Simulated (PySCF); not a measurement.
# [BCl2]+ (SMILES Cl[B+]Cl): QCISD(T)/STO-6G

What is the energy change on altering one bond length of [BCl2]+ at QCISD(T)/STO-6G? 

The results are computed with PySCF 2.14.0.

8 further runs of the same task are left out: 8 set aside as unsound or not needed.

### 1 The structure to begin with

The species is [BCl2]+ (3 atoms), meant as a singlet with charge +1. SMILES: `Cl[B+]Cl`. Geometry: relaxed at GFN2-xTB.

Bond lengths: Cl1–B2 1.572 Å, B2–Cl3 1.572 Å. Angles: Cl1–B2–Cl3 179.8°.

### 2 The energy at QCISD(T)/STO-6G

Contents of mol.xyz:

```xyz
3

Cl    -1.238380     0.766480    -0.591300
B      0.000740     0.001360     0.000550
Cl     1.237640    -0.767840     0.590740
```

Contents of input.py:

```python
from pyscf import gto, scf, cc

mol = gto.M(
    atom='mol.xyz',
    max_memory=1860,
    verbose=4,
    charge=1,
    basis='sto-6g',
)

mf = scf.RHF(mol)
mf.conv_tol = 1e-10
mf.kernel()
if not mf.converged:
    mf = mf.newton().run(mf.mo_coeff, mf.mo_occ)

mycc = cc.QCISD(mf, frozen=11)
mycc.kernel()
e_t = mycc.qcisd_t()
energy = mycc.e_tot + e_t
print(f'total energy: {energy:.8f} hartree')
```

On the command line:

```sh
$ OMP_NUM_THREADS=1 python input.py
```

Output:

```text
PySCF version 2.14.0

[INPUT] num. atoms = 3
[INPUT] num. electrons = 38
[INPUT] charge = 1
[INPUT] spin (= nelec alpha-beta = 2S) = 0
[INPUT] symmetry False subgroup None
[INPUT] Mole.unit = angstrom
[INPUT] Symbol           X                Y                Z      unit          X                Y                Z       unit  Magmom
[INPUT]  1 Cl    -1.238380000000   0.766480000000  -0.591300000000 AA   -2.340199038139   1.448437279957  -1.117395057455 Bohr   0.0
[INPUT]  2 B      0.000740000000   0.001360000000   0.000550000000 AA    0.001398397332   0.002570027529   0.001039349369 Bohr   0.0
[INPUT]  3 Cl     1.237640000000  -0.767840000000   0.590740000000 AA    2.338800640807  -1.451007307486   1.116336810826 Bohr   0.0

nuclear repulsion = 105.883521913253
number of shells = 13
number of NR pGTOs = 138
number of NR cGTOs = 23
basis = sto-6g
ecp = {}

******** <class 'pyscf.scf.hf.RHF'> ********
method = RHF
initial guess = minao
damping factor = 0
level_shift factor = 0
DIIS = <class 'pyscf.scf.diis.CDIIS'>
diis_start_cycle = 1
diis_space = 8
diis_damp = 0
SCF conv_tol = 1e-10
SCF conv_tol_grad = None
SCF max_cycles = 50
direct_scf = True
direct_scf_tol = 1e-13
Set gradient conv threshold to 1e-05
Initial guess from minao.
init E= -940.950192284672
  HOMO = -0.500738240118497  LUMO = 0.159043839205251  gap/eV = 17.95358
cycle= 1 E= -940.212267005494  delta_E= 0.738  |g|= 0.533  |ddm|= 2.43
  HOMO = -0.74741971744402  LUMO = -0.234082939627398  gap/eV = 13.96861
cycle= 2 E= -940.30673900277  delta_E= -0.0945  |g|= 0.255  |ddm|= 1.33
  HOMO = -0.75824311380381  LUMO = -0.131893539940259  gap/eV = 17.04384
cycle= 3 E= -940.329748124671  delta_E= -0.023  |g|= 0.0231  |ddm|= 0.416
  HOMO = -0.756409799756297  LUMO = -0.129813516491689  gap/eV = 17.05055
cycle= 4 E= -940.330007800802  delta_E= -0.00026  |g|= 0.00173  |ddm|= 0.056
  HOMO = -0.756168711650042  LUMO = -0.131103971864747  gap/eV = 17.00888
cycle= 5 E= -940.330009894284  delta_E= -2.09e-06  |g|= 0.000409  |ddm|= 0.0059
  HOMO = -0.756186452012087  LUMO = -0.13091415480109  gap/eV = 17.01453
cycle= 6 E= -940.330010044194  delta_E= -1.5e-07  |g|= 0.000106  |ddm|= 0.00148
  HOMO = -0.756180811995758  LUMO = -0.130888918008668  gap/eV = 17.01506
cycle= 7 E= -940.330010051649  delta_E= -7.46e-09  |g|= 3.55e-06  |ddm|= 0.000355
  HOMO = -0.75618035829008  LUMO = -0.130888723148045  gap/eV = 17.01505
cycle= 8 E= -940.330010051657  delta_E= -7.5e-12  |g|= 2.33e-07  |ddm|= 7.71e-06
  HOMO = -0.756180367128859  LUMO = -0.130888543091979  gap/eV = 17.01506
Extra cycle  E= -940.330010051657  delta_E= -4.55e-13  |g|= 7.89e-08  |ddm|= 5.04e-07
converged SCF energy = -940.330010051657

******** <class 'pyscf.cc.qcisd.QCISD'> ********
QCISD nocc = 8, nmo = 12
frozen orbitals 11
max_cycle = 50
direct = 0
conv_tol = 1e-07
conv_tol_normt = 1e-05
diis_space = 6
diis_start_cycle = 0
diis_start_energy_diff = 1e+09
Init t2, MP2 energy = -940.406392765277  E_corr(MP2) -0.0763827136199887
Init E_corr(QCISD) = -0.0763827136199919
cycle = 1  E_corr(QCISD) = -0.078115689669343  dE = -0.00173297605  norm(t1,t2) = 0.0617282
cycle = 2  E_corr(QCISD) = -0.0846725640022774  dE = -0.00655687433  norm(t1,t2) = 0.0183538
cycle = 3  E_corr(QCISD) = -0.0851842765725279  dE = -0.00051171257  norm(t1,t2) = 0.00915474
cycle = 4  E_corr(QCISD) = -0.086495389632595  dE = -0.00131111306  norm(t1,t2) = 0.00373797
cycle = 5  E_corr(QCISD) = -0.0864525518874182  dE = 4.28377452e-05  norm(t1,t2) = 0.000493233
cycle = 6  E_corr(QCISD) = -0.0864567017868137  dE = -4.1498994e-06  norm(t1,t2) = 7.95053e-05
cycle = 7  E_corr(QCISD) = -0.0864572387976236  dE = -5.3701081e-07  norm(t1,t2) = 2.04152e-05
cycle = 8  E_corr(QCISD) = -0.0864571643095072  dE = 7.44881164e-08  norm(t1,t2) = 3.2024e-06
QCISD converged
E(QCISD) = -940.4164672159666  E_corr = -0.08645716430950723
QCISD(T) correction = -0.00458425013285707
total energy: -940.42105147 hartree
```

Wall time 0.92 s (1 thread of Arm Neoverse V1, shared host); peak memory 0.1 GiB.

### 3 The distorted shape at the same level

Contents of calc.py:

```python
from pyscf import gto, cc

mol = gto.Mole()
mol.atom = '''
Cl  -2.229708   1.378596  -1.064795
B    0.000740   0.001360   0.000550
Cl   1.237640  -0.767840   0.590740
'''
mol.basis = 'sto-6g'
mol.spin = 0
mol.verbose = 4
mol.max_memory = 1860
mol.charge = 1
mol.build()

mf = mol.RHF()
mf.conv_tol = 1e-10
mf.kernel()
if not mf.converged:
    mf = mf.newton().run(mf.mo_coeff, mf.mo_occ)

mycc = cc.QCISD(mf, frozen=11)
mycc.kernel()
e_t = mycc.qcisd_t()
e_tot = mycc.e_tot + e_t
print('E(%s) = %.9f' % ('QCISD(T)', e_tot))
```

On the command line:

```sh
$ OMP_NUM_THREADS=1 python calc.py
```

Output:

```text
PySCF version 2.14.0

[INPUT] num. atoms = 3
[INPUT] num. electrons = 38
[INPUT] charge = 1
[INPUT] spin (= nelec alpha-beta = 2S) = 0
[INPUT] symmetry False subgroup None
[INPUT] Mole.unit = angstrom
[INPUT] Symbol           X                Y                Z      unit          X                Y                Z       unit  Magmom
[INPUT]  1 Cl    -2.229708000000   1.378596000000  -1.064795000000 AA   -4.213537457752   2.605168876421  -2.012170928806 Bohr   0.0
[INPUT]  2 B      0.000740000000   0.001360000000   0.000550000000 AA    0.001398397332   0.002570027529   0.001039349369 Bohr   0.0
[INPUT]  3 Cl     1.237640000000  -0.767840000000   0.590740000000 AA    2.338800640807  -1.451007307486   1.116336810826 Bohr   0.0

nuclear repulsion = 79.2647975495989
number of shells = 13
number of NR pGTOs = 138
number of NR cGTOs = 23
basis = sto-6g
ecp = {}

******** <class 'pyscf.scf.hf.RHF'> ********
method = RHF
initial guess = minao
damping factor = 0
level_shift factor = 0
DIIS = <class 'pyscf.scf.diis.CDIIS'>
diis_start_cycle = 1
diis_space = 8
diis_damp = 0
SCF conv_tol = 1e-10
SCF conv_tol_grad = None
SCF max_cycles = 50
direct_scf = True
direct_scf_tol = 1e-13
Set gradient conv threshold to 1e-05
Initial guess from minao.
init E= -940.017006836229
  HOMO = -0.475764055303777  LUMO = -0.173567678760852  gap/eV = 8.22318
cycle= 1 E= -939.717714880464  delta_E= 0.299  |g|= 0.551  |ddm|= 2.29
  HOMO = -0.446163775745937  LUMO = -0.369018507014961  gap/eV = 2.09923
cycle= 2 E= -933.563258232106  delta_E= 6.15  |g|= 2.36  |ddm|= 5.27
  HOMO = -0.566144958900602  LUMO = -0.381877217947976  gap/eV = 5.01418
cycle= 3 E= -940.012551298289  delta_E= -6.45  |g|= 0.264  |ddm|= 4.96
  HOMO = -0.568678789035405  LUMO = -0.31162119594079  gap/eV = 6.99489
cycle= 4 E= -940.075322788954  delta_E= -0.0628  |g|= 0.161  |ddm|= 0.532
  HOMO = -0.657938923729022  LUMO = -0.282604602603984  gap/eV = 10.21337
cycle= 5 E= -940.102667985364  delta_E= -0.0273  |g|= 0.0383  |ddm|= 0.479
  HOMO = -0.633937202902779  LUMO = -0.299822781587941  gap/eV = 9.09172
cycle= 6 E= -940.104312222859  delta_E= -0.00164  |g|= 0.00841  |ddm|= 0.149
  HOMO = -0.637193930757101  LUMO = -0.297920398941057  gap/eV = 9.23210
cycle= 7 E= -940.104350658675  delta_E= -3.84e-05  |g|= 0.00312  |ddm|= 0.024
  HOMO = -0.637253887749903  LUMO = -0.298449651180172  gap/eV = 9.21933
cycle= 8 E= -940.104357529667  delta_E= -6.87e-06  |g|= 0.00103  |ddm|= 0.00606
  HOMO = -0.637247301251269  LUMO = -0.298514161200353  gap/eV = 9.21740
cycle= 9 E= -940.104358417976  delta_E= -8.88e-07  |g|= 0.000362  |ddm|= 0.00236
  HOMO = -0.637264634377847  LUMO = -0.298509183578927  gap/eV = 9.21801
cycle= 10 E= -940.104358524246  delta_E= -1.06e-07  |g|= 6.53e-05  |ddm|= 0.000946
  HOMO = -0.637260451066472  LUMO = -0.298515762089707  gap/eV = 9.21771
cycle= 11 E= -940.104358527845  delta_E= -3.6e-09  |g|= 3.78e-06  |ddm|= 0.000205
  HOMO = -0.637262290914188  LUMO = -0.298513387804025  gap/eV = 9.21783
cycle= 12 E= -940.104358527877  delta_E= -3.18e-11  |g|= 2.2e-06  |ddm|= 2.1e-05
  HOMO = -0.637261690579991  LUMO = -0.298513949939941  gap/eV = 9.21780
Extra cycle  E= -940.104358527886  delta_E= -9.55e-12  |g|= 1.87e-06  |ddm|= 9.59e-06
converged SCF energy = -940.104358527886

******** <class 'pyscf.cc.qcisd.QCISD'> ********
QCISD nocc = 8, nmo = 12
frozen orbitals 11
max_cycle = 50
direct = 0
conv_tol = 1e-07
conv_tol_normt = 1e-05
diis_space = 6
diis_start_cycle = 0
diis_start_energy_diff = 1e+09
Init t2, MP2 energy = -940.204807266322  E_corr(MP2) -0.100448738435618
Init E_corr(QCISD) = -0.100448738440099
cycle = 1  E_corr(QCISD) = -0.118081230301878  dE = -0.0176324919  norm(t1,t2) = 0.132826
cycle = 2  E_corr(QCISD) = -0.132854262936244  dE = -0.0147730326  norm(t1,t2) = 0.0698108
cycle = 3  E_corr(QCISD) = -0.141812643296313  dE = -0.00895838036  norm(t1,t2) = 0.0391925
cycle = 4  E_corr(QCISD) = -0.145320815697467  dE = -0.0035081724  norm(t1,t2) = 0.0118403
cycle = 5  E_corr(QCISD) = -0.14528120232592  dE = 3.96133715e-05  norm(t1,t2) = 0.00388521
cycle = 6  E_corr(QCISD) = -0.145489918863488  dE = -0.000208716538  norm(t1,t2) = 0.00210353
cycle = 7  E_corr(QCISD) = -0.145674010420563  dE = -0.000184091557  norm(t1,t2) = 0.00127999
cycle = 8  E_corr(QCISD) = -0.145605506532878  dE = 6.85038877e-05  norm(t1,t2) = 0.000711878
cycle = 9  E_corr(QCISD) = -0.145590185074537  dE = 1.53214583e-05  norm(t1,t2) = 0.000434425
cycle = 10  E_corr(QCISD) = -0.145595345104023  dE = -5.16002949e-06  norm(t1,t2) = 0.000220746
cycle = 11  E_corr(QCISD) = -0.145598752183086  dE = -3.40707906e-06  norm(t1,t2) = 7.06559e-05
cycle = 12  E_corr(QCISD) = -0.145600027057748  dE = -1.27487466e-06  norm(t1,t2) = 1.36091e-05
cycle = 13  E_corr(QCISD) = -0.145599803558612  dE = 2.23499136e-07  norm(t1,t2) = 1.01272e-05
cycle = 14  E_corr(QCISD) = -0.145599672713162  dE = 1.3084545e-07  norm(t1,t2) = 9.16174e-06
cycle = 15  E_corr(QCISD) = -0.145599623643945  dE = 4.90692169e-08  norm(t1,t2) = 8.53121e-06
QCISD converged
E(QCISD) = -940.2499581515302  E_corr = -0.145599623643945
QCISD(T) correction = -0.00697970123418391
E(QCISD(T)) = -940.256937853
```

Wall time 1.2 s (1 thread of Arm Neoverse V1, shared host); peak memory 0.12 GiB.

### 4 Summary of results

At QCISD(T)/STO-6G, 11 core orbitals frozen:

| quantity | value |
| --- | --- |
| first shape: total energy | -940.42105 Eh |
| first shape: HOMO energy (Hartree–Fock orbitals) | -20.58 eV |
| first shape: LUMO energy (Hartree–Fock orbitals) | -3.56 eV |
| first shape: HOMO–LUMO gap (Hartree–Fock orbitals) | 17.02 eV |
| first shape: correlation energy (11 core orbitals frozen) | -91.0 mEh |
| first shape: (T) correction | -4.58 mEh |
| first shape: T1 diagnostic | 0.019 |
| distorted shape: total energy | -940.25694 Eh |
| distorted shape: HOMO energy (Hartree–Fock orbitals) | -17.34 eV |
| distorted shape: LUMO energy (Hartree–Fock orbitals) | -8.12 eV |
| distorted shape: HOMO–LUMO gap (Hartree–Fock orbitals) | 9.22 eV |
| distorted shape: correlation energy (11 core orbitals frozen) | -152.6 mEh |
| distorted shape: (T) correction | -6.98 mEh |
| distorted shape: T1 diagnostic | 0.038 |
| energy change with the Cl1–B2 bond stretched from 1.572 to 2.830 Å | 4.466 eV |

In words: With the Cl1–B2 bond stretched from 1.572 to 2.830 Å the energy rises by 4.47 eV (103 kcal/mol). The first shape isn't relaxed at this level, so the change isn't measured from a minimum. The minimal basis adds a large error of its own. The triples (first shape) make up 5.0 % of the correlation energy. The T1 diagnostic (distorted shape) of 0.038 is above the customary mark for such species, so a single reference may not serve. The triples (distorted shape) make up 4.6 % of the correlation energy.
